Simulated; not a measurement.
**Nudged elastic band run: BClFH3**

input.yaml

```yaml
crystal:
  periodic: [false, false, false]
  atoms:
    - { symbol: B, position_ang: [-0.024302, 0.562899, 0.13326] }
    - { symbol: Cl, position_ang: [-0.079929, 1.020658, 1.825903] }
    - { symbol: H, position_ang: [1.021534, 0.425868, -0.438002] }
    - { symbol: F, position_ang: [-1.154304, 0.376355, -0.510897] }
    - { symbol: H, position_ang: [0.033307, -2.672827, 0.549957] }
    - { symbol: H, position_ang: [0.208893, -2.383553, 1.231079] }
basis:
  gaussian: { orbitals: def2-SVP }
hamiltonian:
  xc: b3lyp
neb:
  order_check: false
  images: 5
  f_tol: 0.05
  max_iterations: 60
  final_atoms:
    - { symbol: B, position_ang: [0.05884181, -0.28766433, -0.53582766] }
    - { symbol: Cl, position_ang: [0.22372555, -0.18449423, 2.49917631] }
    - { symbol: H, position_ang: [0.92376925, 0.54794116, -0.62981988] }
    - { symbol: F, position_ang: [-1.19975287, 0.1013151, -0.65206556] }
    - { symbol: H, position_ang: [0.2713938, -1.47203228, -0.42616238] }
    - { symbol: H, position_ang: [-0.27277855, -1.37566543, 2.53599916] }
  initial_path:
    images:
      - { positions_ang: [[-0.024302, 0.562899, 0.13326], [-0.079929, 1.020658, 1.825903], [1.021534, 0.425868, -0.438002], [-1.154304, 0.376355, -0.510897], [0.033307, -2.672827, 0.549957], [0.208893, -2.383553, 1.231079]] }
      - { positions_ang: [[-0.01722079, 0.38132503, 0.09487821], [-0.05163851, 0.65714666, 1.95938376], [1.0227813, 0.2989823, -0.485338], [-1.15238094, 0.26449758, -0.55305217], [0.0439721, -2.25248832, 0.51031222], [0.15968582, -2.02006325, 1.26511599]] }
      - { positions_ang: [[-0.01013957, 0.19975106, 0.05649642], [-0.02334801, 0.29363532, 2.09286452], [1.0240286, 0.1720966, -0.532674], [-1.15045788, 0.15264017, -0.59520735], [0.05463721, -1.83214965, 0.47066743], [0.11047865, -1.6565735, 1.29915298]] }
      - { positions_ang: [[-0.00305836, 0.01817709, 0.01811462], [0.00494248, -0.06987602, 2.22634528], [1.0252759, 0.0452109, -0.58001], [-1.14853481, 0.04078275, -0.63736252], [0.06530231, -1.41181097, 0.43102265], [0.06127147, -1.29308375, 1.33318997]] }
      - { positions_ang: [[0.01757503, -0.08377005, -0.1665328], [0.07787017, -0.10808209, 2.31728896], [0.99144035, 0.21278765, -0.59661329], [-1.1656075, 0.0609602, -0.64226353], [0.13399948, -1.43188474, 0.1452943], [-0.05007853, -1.32061097, 1.73412637]] }
      - { positions_ang: [[0.03820842, -0.18571719, -0.35118023], [0.15079786, -0.14628816, 2.40823264], [0.9576048, 0.38036441, -0.61321658], [-1.18268019, 0.08113765, -0.64716454], [0.20269664, -1.45195851, -0.14043404], [-0.16142854, -1.3481382, 2.13506276]] }
      - { positions_ang: [[0.05884181, -0.28766433, -0.53582766], [0.22372555, -0.18449423, 2.49917631], [0.92376925, 0.54794116, -0.62981988], [-1.19975287, 0.1013151, -0.65206556], [0.2713938, -1.47203228, -0.42616238], [-0.27277855, -1.37566543, 2.53599916]] }
```

Command:

```bash
$ dft run input.yaml --threads 1 --pin off --max-ram 2048MiB --backend cpu --events-out ev --progress --plain --runs-dir out
```

Output, in part (warnings, iteration lines, the closing report on the highest movable image, with atoms numbered from 0):

```
NEB end point (image 0): max|allowed force component| = 1.151e-2 eV/Å (the criterion of neb.relax_end_points is 1.000e-2)
NEB end point (image 6): max|allowed force component| = 5.814e-3 eV/Å (the criterion of neb.relax_end_points is 1.000e-2)
NEB iter   1: max|band force component| = 5.947e0 eV/Å  barrier→ = 2.6829 eV  barrier← = 1.9019 eV  Δτ_max = 0.2000 Å  (167 SCF iters)
NEB iter   2: max|band force component| = 2.480e0 eV/Å  barrier→ = 1.6381 eV  barrier← = 0.8571 eV  Δτ_max = 0.2000 Å  (157 SCF iters)
NEB iter   3: max|band force component| = 2.417e0 eV/Å  barrier→ = 1.6823 eV  barrier← = 0.9013 eV  Δτ_max = 0.1590 Å  (152 SCF iters)
NEB iter   4: max|band force component| = 1.081e0 eV/Å  barrier→ = 1.4462 eV  barrier← = 0.6653 eV  Δτ_max = 0.1894 Å  (140 SCF iters)
NEB iter   5: max|band force component| = 3.735e0 eV/Å  barrier→ = 1.3814 eV  barrier← = 0.6005 eV  Δτ_max = 0.0953 Å  (144 SCF iters)
NEB iter   6: max|band force component| = 1.924e0 eV/Å  barrier→ = 1.3204 eV  barrier← = 0.5395 eV  Δτ_max = 0.0972 Å  (145 SCF iters)
NEB iter   7: max|band force component| = 2.162e0 eV/Å  barrier→ = 1.3256 eV  barrier← = 0.5446 eV  Δτ_max = 0.0470 Å  (144 SCF iters)
NEB iter   8: max|band force component| = 8.264e-1 eV/Å  barrier→ = 1.3379 eV  barrier← = 0.5569 eV  CI = image 3  Δτ_max = 0.0993 Å  (136 SCF iters)
NEB iter   9: max|band force component| = 5.180e-1 eV/Å  barrier→ = 1.4876 eV  barrier← = 0.7066 eV  CI = image 3  Δτ_max = 0.0950 Å  (144 SCF iters)
NEB iter  10: max|band force component| = 3.377e0 eV/Å  barrier→ = 1.5090 eV  barrier← = 0.7280 eV  CI = image 3  Δτ_max = 0.0464 Å  (145 SCF iters)
NEB iter  11: max|band force component| = 1.553e0 eV/Å  barrier→ = 1.4993 eV  barrier← = 0.7183 eV  CI = image 3  Δτ_max = 0.0841 Å  (141 SCF iters)
NEB iter  12: max|band force component| = 6.088e-1 eV/Å  barrier→ = 1.4959 eV  barrier← = 0.7149 eV  CI = image 3  Δτ_max = 0.0924 Å  (136 SCF iters)
NEB iter  13: max|band force component| = 1.678e0 eV/Å  barrier→ = 1.4958 eV  barrier← = 0.7148 eV  CI = image 3  Δτ_max = 0.0468 Å  (122 SCF iters)
NEB iter  14: max|band force component| = 5.398e-1 eV/Å  barrier→ = 1.4957 eV  barrier← = 0.7148 eV  CI = image 3  Δτ_max = 0.0357 Å  (124 SCF iters)
NEB iter  15: max|band force component| = 2.524e-1 eV/Å  barrier→ = 1.4957 eV  barrier← = 0.7148 eV  CI = image 3  Δτ_max = 0.0198 Å  (120 SCF iters)
NEB iter  16: max|band force component| = 1.148e-1 eV/Å  barrier→ = 1.4957 eV  barrier← = 0.7148 eV  CI = image 3  Δτ_max = 0.0915 Å  (114 SCF iters)
NEB iter  17: max|band force component| = 1.818e0 eV/Å  barrier→ = 1.4957 eV  barrier← = 0.7148 eV  CI = image 3  Δτ_max = 0.0463 Å  (104 SCF iters)
NEB iter  18: max|band force component| = 3.940e-1 eV/Å  barrier→ = 1.4957 eV  barrier← = 0.7148 eV  CI = image 3  Δτ_max = 0.0815 Å  (109 SCF iters)
NEB iter  19: max|band force component| = 3.559e-1 eV/Å  barrier→ = 1.4957 eV  barrier← = 0.7148 eV  CI = image 3  Δτ_max = 0.0939 Å  (106 SCF iters)
NEB iter  20: max|band force component| = 1.904e0 eV/Å  barrier→ = 1.4957 eV  barrier← = 0.7148 eV  CI = image 3  Δτ_max = 0.0470 Å  (102 SCF iters)
NEB iter  21: max|band force component| = 3.019e-1 eV/Å  barrier→ = 1.4957 eV  barrier← = 0.7148 eV  CI = image 3  Δτ_max = 0.0920 Å  (101 SCF iters)
NEB iter  22: max|band force component| = 2.475e-1 eV/Å  barrier→ = 1.4957 eV  barrier← = 0.7148 eV  CI = image 3  Δτ_max = 0.0369 Å  (99 SCF iters)
NEB iter  23: max|band force component| = 3.515e-2 eV/Å  barrier→ = 1.4957 eV  barrier← = 0.7148 eV  CI = image 3  Δτ_max = 0.0000 Å  (220 SCF iters)
Total energy: -15958.95691528 eV, -586.4808492670 hartree
Atom 0 at     0.010010    -0.278646     0.026656 Å, force    -0.000059     0.000005     0.000034 eV/Å
Atom 1 at     0.018658     0.111059     2.140854 Å, force    -0.000003    -0.000034    -0.000053 eV/Å
Atom 2 at     1.054017     0.135292    -0.388800 Å, force    -0.000003     0.000007    -0.000011 eV/Å
Atom 3 at    -1.167926     0.075415    -0.473347 Å, force     0.000047     0.000007    -0.000003 eV/Å
Atom 4 at     0.074415    -1.571792     0.255481 Å, force     0.000004    -0.000004    -0.000002 eV/Å
Atom 5 at     0.016026    -1.141928     1.230455 Å, force     0.000014     0.000019     0.000036 eV/Å
Dipole moment:     0.144191    -0.301113    -0.010594 e Å
```

It converged. A vibrational analysis at the climbing image gives one clearly imaginary mode, 891i cm⁻¹: a first-order saddle point. The orbitals stay closed-shell, which can raise the energy where a bond breaks towards radicals; this wasn't checked here.

Final band (atoms are numbered from 1 in the order of the input):

| image | path coordinate (Å) | energy (eV) | B1–Cl2 (Å) | H5–H6 (Å) | B1–H5 (Å) |
| --- | --- | --- | --- | --- | --- |
| 0 | 0.00 | 0.00 | 1.75 | 0.76 | 3.26 |
| 1 | 0.76 | 0.05 | 1.76 | 0.76 | 2.59 |
| 2 | 1.53 | 0.46 | 1.81 | 0.77 | 1.90 |
| 3 | 2.29 | 1.50 | 2.15 | 1.07 | 1.31 |
| 4 | 2.95 | 0.94 | 2.70 | 1.67 | 1.22 |
| 5 | 3.61 | 0.80 | 3.01 | 2.34 | 1.21 |
| 6 | 4.27 | 0.78 | 3.04 | 3.01 | 1.21 |

Run time: 2.7 min on 1 thread of Intel(R) Xeon(R) Platinum 8488C (Sapphire Rapids), on a shared host, peak memory 0.12 GiB.
